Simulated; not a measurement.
Born–Oppenheimer molecular dynamics of C2H6N (9 atoms, charge 0, multiplicity 2). It starts at the highest image of a converged band. Of that band: The profile has 3 maxima (images 1, 3, 5) with wells between them (images 2, 4): this band takes more than one step, which may be the mechanism or a detour left from its start path. Neighbouring images differ by up to 1.5 eV, so the band resolves the path poorly. A vibrational analysis at the climbing image gives one clearly imaginary mode, 2038i cm⁻¹: a first-order saddle point.

Method: UKS PBE0-D4/def2-SVP.

| Property | Result |
| --- | --- |
| ensemble | NVE (velocity Verlet) |
| time step | 0.5 fs |
| steps asked | 200 |
| starting velocities drawn for | 300 K |
| seed | 12239 |

First frame:

```xyz
9
Properties=species:S:1:pos:R:3
C -0.438 0.612 -0.547
C 0.724 -0.192 -0.034
N -0.015 -0.559 1.201
H -0.871 0.311 0.738
H -1.099 0.140 -1.283
H -0.334 1.700 -0.630
H 1.611 0.409 0.214
H 1.038 -1.044 -0.656
H -0.527 -1.425 0.980
```

Question: What does the run give?

Answer: All steps were run.

```
steps done                                               : 200
time covered                                             : 100 fs
mean temperature over the second half                    : 1014 K
spread of the potential energy over the second half      : 30.5 meV per atom
mean potential energy of the second half above the start : -71.9 meV per atom
```

The conserved energy stayed within 0.74 meV per atom of its start (net change -0.24 meV per atom), so the integration is sound. The kinetic energy rose, since the run started high on the potential surface and went downhill. A run of 0.1 ps of so small a system gives no equilibrium averages.

Question: What happens to the structure?

Answer: Between its relaxed ends the band would form N3–H4 and break C1–H4. These pairs go: N3–H4 1.31 → 1.04 Å, C1–H4 1.39 → 3.36 Å. In the last frame they stand as after the step (other bonds may differ from the relaxed reactants and products). It ends as one piece, C2H6N. Pairs count as bonded within 1.25 times the sum of covalent radii (0.12 Å more for H–H). Another seed would give other details.

Question: How do temperature and energy run in time?

Answer: 
```csv
time (fs),T (K),potential energy less start (eV),conserved less start (meV/atom)
0.0,300,0.000,0.00
8.0,1012,-0.641,0.35
16.0,1449,-1.046,-0.71
24.0,952,-0.590,0.01
32.0,920,-0.560,0.15
40.0,961,-0.597,0.08
48.0,693,-0.359,-0.38
56.0,1129,-0.748,0.24
64.0,1315,-0.922,-0.46
72.0,968,-0.608,-0.40
80.0,633,-0.301,0.07
88.0,789,-0.442,0.09
96.0,1485,-1.076,-0.36
```

Run time: 4.5 min on 2 threads of Intel(R) Xeon(R) Platinum 8559C (Emerald Rapids), on a shared host, peak memory 0.17 GiB.
